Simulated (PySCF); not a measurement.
# C6H10 (1-Hexyne) at 6 levels

Wanted: a comparison of 6 runs (HF/STO-3G, HF/3-21G, B2PLYP/6-31G*, B3LYP/6-31G*, BHLYP/6-31G*, SCS-MP2/6-31G*) of C6H10 (1-Hexyne). 

The calculation is run with PySCF 2.14.0.

2 further runs of the same task are left out: 2 set aside as unsound or not needed.

### Step 1. Starting point

The species is C6H10 (16 atoms), meant as a singlet with charge 0. As SMILES, `C#CCCCC`. The shape is that of a GFN2-xTB optimisation. This is one conformer, not always the lowest.

Bond lengths: C1–C2 1.197 Å, C2–C3 1.449 Å, C3–C4 1.533 Å, C4–C5 1.526 Å, C5–C6 1.524 Å, C1–H7 1.048 Å, C3–H8 1.094 Å, C3–H9 1.094 Å, C4–H10 1.093 Å, C4–H11 1.093 Å, C5–H12 1.092 Å, C5–H13 1.093 Å, C6–H14 1.088 Å, C6–H15 1.088 Å, C6–H16 1.088 Å. Some angles: C1–C2–C3 179.4°, C2–C3–C4 112.0°, C3–C4–C5 112.1°, C4–C5–C6 111.7°, C2–C1–H7 179.2°, C2–C3–H8 108.6°, C2–C3–H9 108.7°, C4–C3–H8 109.7°, C4–C3–H9 109.7°, C3–C4–H10 108.8°.

### Step 2. The energy at HF/STO-3G (run 1)

job.py

```python
from pyscf import gto

mol = gto.M(
    atom='''
C    2.635520   0.572760  -1.470670
C    2.060730  -0.098820  -0.664240
C    1.358430  -0.919090   0.301860
C   -0.162050  -0.833620   0.129200
C   -0.693650   0.568000   0.415480
C   -2.206440   0.642580   0.250090
H    3.145770   1.168150  -2.166570
H    1.685520  -1.956400   0.181160
H    1.634230  -0.590100   1.308530
H   -0.633700  -1.547180   0.809530
H   -0.424990  -1.119180  -0.892120
H   -0.214220   1.276340  -0.263760
H   -0.426750   0.854490   1.435990
H   -2.492470   0.385910  -0.767610
H   -2.700170  -0.050230   0.928790
H   -2.565760   1.646400   0.464340
''',
    charge=0,
    verbose=3,
    max_memory=1860,
    basis='sto-3g',
)

myscf = mol.RHF()
myscf.conv_tol = 1e-10
myscf.kernel()
if not myscf.converged:
    myscf = myscf.newton().run(myscf.mo_coeff, myscf.mo_occ)

etot = myscf.e_tot
print('E(%s) = %.9f' % ('HF', etot))
```

On the command line:

```console
$ OMP_NUM_THREADS=1 python job.py
```

What it wrote:

```text
converged SCF energy = -230.18446249693
E(HF) = -230.184462497
```

Wall time 1.4 s (1 thread of Intel Xeon at 2.70GHz, shared host); peak memory 0.12 GiB.

### Step 3. The energy at HF/3-21G (run 2)

input.py

```python
from pyscf import gto, scf

mol = gto.M(
    atom=[
    ('C', (2.635520, 0.572760, -1.470670)),
    ('C', (2.060730, -0.098820, -0.664240)),
    ('C', (1.358430, -0.919090, 0.301860)),
    ('C', (-0.162050, -0.833620, 0.129200)),
    ('C', (-0.693650, 0.568000, 0.415480)),
    ('C', (-2.206440, 0.642580, 0.250090)),
    ('H', (3.145770, 1.168150, -2.166570)),
    ('H', (1.685520, -1.956400, 0.181160)),
    ('H', (1.634230, -0.590100, 1.308530)),
    ('H', (-0.633700, -1.547180, 0.809530)),
    ('H', (-0.424990, -1.119180, -0.892120)),
    ('H', (-0.214220, 1.276340, -0.263760)),
    ('H', (-0.426750, 0.854490, 1.435990)),
    ('H', (-2.492470, 0.385910, -0.767610)),
    ('H', (-2.700170, -0.050230, 0.928790)),
    ('H', (-2.565760, 1.646400, 0.464340)),
],
    charge=0,
    spin=0,
    max_memory=1860,
    verbose=3,
    basis='3-21g',
)

mf = scf.RHF(mol)
mf.conv_tol = 1e-10
mf.kernel()
if not mf.converged:
    mf = mf.newton().run(mf.mo_coeff, mf.mo_occ)

energy = mf.e_tot
print('E = %.10f Eh' % energy)
```

On the command line:

```console
$ OMP_NUM_THREADS=1 python input.py
```

What it wrote:

```text
converged SCF energy = -231.68243198506
E = -231.6824319851 Eh
```

Wall time 1.4 s (1 thread of Intel Xeon at 2.70GHz, shared host); peak memory 0.13 GiB.

Runs 3 to 5 aren't shown in full; the table further down has their settings and results.

### Step 4. A single-point energy at SCS-MP2/6-31G(d) (spherical functions) (run 6)

calc.py

```python
from pyscf import gto, mp

molecule = gto.Mole()
molecule.atom = '''
C      2.635520     0.572760    -1.470670
C      2.060730    -0.098820    -0.664240
C      1.358430    -0.919090     0.301860
C     -0.162050    -0.833620     0.129200
C     -0.693650     0.568000     0.415480
C     -2.206440     0.642580     0.250090
H      3.145770     1.168150    -2.166570
H      1.685520    -1.956400     0.181160
H      1.634230    -0.590100     1.308530
H     -0.633700    -1.547180     0.809530
H     -0.424990    -1.119180    -0.892120
H     -0.214220     1.276340    -0.263760
H     -0.426750     0.854490     1.435990
H     -2.492470     0.385910    -0.767610
H     -2.700170    -0.050230     0.928790
H     -2.565760     1.646400     0.464340
'''
molecule.verbose = 4
molecule.basis = '6-31g*'
molecule.max_memory = 1860
molecule.build()

myscf = molecule.RHF()
myscf.conv_tol = 1e-10
myscf.kernel()
if not myscf.converged:
    myscf = myscf.newton().run(myscf.mo_coeff, myscf.mo_occ)

pt = mp.MP2(myscf, frozen=6).run()
energy = myscf.e_tot + 1.2 * pt.e_corr_os + pt.e_corr_ss / 3
print('E = %.10f Eh' % energy)
```

On the command line:

```console
$ OMP_NUM_THREADS=1 python calc.py
```

What it wrote:

```text
PySCF version 2.14.0

[... 74 lines left out ...]
converged SCF energy = -232.965955665362
[... 1 line left out ...]
******** <class 'pyscf.mp.mp2.RMP2'> ********
nocc = 17, nmo = 98
frozen orbitals 6
E(RMP2) = -233.729246946667  E_corr = -0.763291281305329
E(SCS-RMP2) = -233.721693875195  E_corr = -0.755738209832783
E_corr(same-spin) = -0.184859224308014
E_corr(oppo-spin) = -0.578432056997315
E = -233.7216938752 Eh
```

Run time: 4.2 s. Hardware: 1 thread of Intel Xeon at 2.70GHz, shared host; peak memory 0.3 GiB.

### Step 5. All runs side by side

```csv
run,level,frozen core orbitals,integration grid,energy (Eh),dipole moment (D) of the reference,HOMO energy (eV),LUMO energy (eV),wall time
1,HF/STO-3G,–,–,-230.184462,0.52,-8.74,10.83,1.4 s
2,HF/3-21G,–,–,-231.682432,0.62,-10.32,6.03,1.4 s
3,B2PLYP/6-31G* (spherical functions),6,5,-234.287203,0.57,-8.34,3.32,37 s
4,B3LYP/6-31G* (spherical functions),–,5,-234.588219,0.60,-7.02,1.61,38 s
5,BHLYP/6-31G* (spherical functions),–,5,-234.432992,0.58,-8.41,2.98,41 s
6,SCS-MP2/6-31G* (spherical functions),6,–,-233.721694,0.56,-10.17,5.73,4.2 s
```

### Step 6. Results

```
                                          quantity          value
                               run 6: total energy  -233.72169 Eh
       run 6: dipole moment (Hartree–Fock density)         0.56 D
        run 6: HOMO energy (Hartree–Fock orbitals)      -10.17 eV
        run 6: LUMO energy (Hartree–Fock orbitals)        5.73 eV
      run 6: HOMO–LUMO gap (Hartree–Fock orbitals)       15.90 eV
run 6: correlation energy (6 core orbitals frozen)     -755.7 mEh
```

In words: Over runs 1, 2, 3, 4, 5 the dipole moment (its size) runs from 0.52 D (HF/STO-3G) to 0.62 D (HF/3-21G). Over runs 1, 2, 3, 4, 5 the HOMO–LUMO gap runs from 8.63 eV (B3LYP/6-31G*) to 19.57 eV (HF/STO-3G). The two ends differ in method and basis. Totals of different functionals can't be ranked against each other. In run 1 the basis is minimal, so the values are rough. All runs together took 2 min, the longest 41 s.
